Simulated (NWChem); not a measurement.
acetone (C$_{3}$H$_{6}$O); SMILES C(C)(=O)C

Computed with NWChem. Medium grid unless said otherwise, to which SCAN and Minnesota functionals are sensitive. All runs use the structure optimised with PBE0/def2-SVP.

### Question
Order these by “orbital gap (eV)”, lowest first: LDA (Slater exchange, VWN5)/def2-SVP; r2SCAN/def2-SVP; CAM-B3LYP/def2-SVP; B3LYP/def2-SVP.

### Answer
LDA (Slater exchange, VWN5)/def2-SVP (3.97), r2SCAN/def2-SVP (4.64), B3LYP/def2-SVP (6.38), CAM-B3LYP/def2-SVP (9.63)
